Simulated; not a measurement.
Program: an electronic-structure code.

A structure relaxed at PBE0-D4/def2-TZVP, charge 0, multiplicity 1:

Cartesian coordinates in Å:
```
N 0.6045 0.1095 -0.8726
C -0.1036 0.1581 0.1548
O -0.5783 -0.8880 0.8113
F -0.5066 1.2597 0.7717
H 0.8540 1.0332 -1.2063
H -0.2699 -1.6725 0.3411
```

**Question.** Give its formula and SMILES.

**Answer.** CH2FNO, `N=C(O)F`.

**Question.** Point group (tolerance 0.08 Å, 0.16 Å for H)?

**Answer.** Cs.

**Question.** Summarise the bond lengths by kind.

**Answer.** 1 × C–N 1.249 Å; 1 × H–N 1.013 Å; 1 × C–O 1.323 Å; 1 × C–F 1.325 Å; 1 × H–O 0.965 Å.

Wall-clock time of a run on this molecule: PBE0-D4/def2-TZVP vibrational analysis, 36 s. It ran on 2 threads of Arm Neoverse V2. Shared host; development build.
